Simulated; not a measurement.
Ideal-gas functions of `FC1CC1` at 500 K and 1 bar, from a frequency run at PBE0-D4/def2-TZVP.

Molar mass 60.07 g/mol, point group Cs (symmetry number 1), electronic degeneracy 1, moments of inertia 29.259, 73.109, 84.179 u Å². Harmonic wavenumbers (cm⁻¹, unscaled): 398, 407, 745, 817, 832, 991, 993, 1057, 1070, 1121, 1191, 1199, 1250, 1395, 1445, 1504, 3157, 3159, 3186, 3241, 3255.

Use S(trans) = R[1.5 ln M + 2.5 ln T − 1.1517]; rotational temperatures θ = 24.2544 K / I; S(rot) = R[ln(√π/σ · √(T³/θAθBθC)) + 1.5]; for each mode x = 1.438777 ν̃/T, S = R[x/(eˣ − 1) − ln(1 − e⁻ˣ)] and H = RT x/(eˣ − 1); 1 cm⁻¹ = 0.0119627 kJ/mol; R = 8.31446 J/(mol·K).

Problem. By hand: the entropy, in J/(mol·K).

Solution. Translation 170.7. Rotation: θ = 0.829, 0.3318, 0.2881 K, giving 105.3. Vibration, mode by mode: 7.63, 7.46, 3.40, 2.89, 2.79, 1.95, 1.94, 1.68, 1.63, 1.45, 1.23, 1.21, 1.07, 0.77, 0.68, 0.59, 0.01, 0.01, 0.01, 0.01, 0.01, in all 38.4. Electronic 0.0. Sum 314.4 J/(mol·K).

Problem. By hand: H − E and G − E in kJ/mol, counted from the electronic energy.

Solution. Zero-point energy ½ × 32413 × 0.0119627 = 193.9; thermal vibration 13.1; translation, rotation and pV give 4 RT = 16.6. H − E = 223.6 kJ/mol, and G − E = 223.6 − 500 × 314.4/1000 = 66.4 kJ/mol.

Vibration gives 12 % of the entropy.

Wall-clock times of runs on this molecule (9 atoms): PBE0-D4/def2-TZVP relaxation, 18 s; PBE0-D4/def2-TZVP vibrational analysis, 61 s. They ran on 2 threads (processor not recorded). The program was a development build.
